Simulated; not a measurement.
# Cost against result

The pair of C₂H₄ (SMILES C=C, atoms 1–6) and CH₃F (SMILES CF, atoms 7–11), both closed shells, in one local arrangement (a lower one may exist), relaxed at PBE0-D4/def2-TZVP:

```
11
angstrom
C 0.6447 0.2911 -1.6562
C -0.5838 -0.2001 -1.6896
H 1.3731 -0.0666 -0.9364
H 0.9698 1.0628 -2.3460
H -1.3179 0.1470 -2.4091
H -0.8978 -0.9745 -0.9981
C -0.0599 0.0017 2.0342
F 0.4199 -1.1470 1.4397
H 0.7145 0.4125 2.6858
H -0.9463 -0.2481 2.6217
H -0.3161 0.7212 1.2542
```

Interaction energies are counterpoise-corrected; the time is that of the whole pair.

Basis: as named in each row; cores frozen in the correlated methods. B3LYP uses VWN-RPA correlation. Extrapolation: Hartree–Fock as exp(−7.88 √X), correlation as X^−2.97.

Times are rough, for one single point on 4 threads of a shared host (Arm Neoverse V2).

The estimate by CCSD(T) at an estimated basis limit (MP2 extrapolated from triple and quadruple zeta, plus CCSD(T) − MP2 in triple zeta) is -6.7 kJ/mol.

```csv
method,basis,time (s),interaction energy (kJ/mol),method less estimate
HF,STO-3G,under 1,2.0,8.7
PBE-D4,STO-3G,under 1,-4.4,2.3
SPW92,def2-SVP,under 1,-9.3,-2.5
B3LYP-D4,6-31G,under 1,-7.1,-0.4
PBE-D4,def2-SVP,under 1,-6.8,-0.1
PBE0-D4,def2-SVP,under 1,-6.4,0.4
PBE-D4,def2-TZVPPD,2,-7.2,-0.5
revPBE-D4,def2-TZVPPD,2,-5.9,0.8
BLYP-D4,def2-TZVPPD,2,-5.6,1.2
PBE0-D4,def2-TZVPPD,2,-6.8,-0.1
B3LYP-D4,def2-TZVPPD,2,-6.3,0.4
HSE06-D4,def2-TZVPPD,2,-6.8,-0.1
wB97M-V,def2-SVP,3,-5.3,1.4
CCSD(T),def2-SVP,3,-1.8,4.9
r2SCAN-D4,def2-TZVPPD,4,-6.9,-0.1
B2PLYP,def2-TZVPPD,6,-3.1,3.6
wB97X-V,def2-TZVPPD,6,-7.0,-0.3
B97M-V,def2-TZVPPD,8,-6.6,0.1
wB97M-V,def2-TZVPPD,8,-6.7,0.0
MP2,def2-QZVPPD,25,-6.5,0.3
CCSD(T),def2-TZVPPD,170,-6.0,0.7
```

The T1 diagnostic stays at or below 0.011.
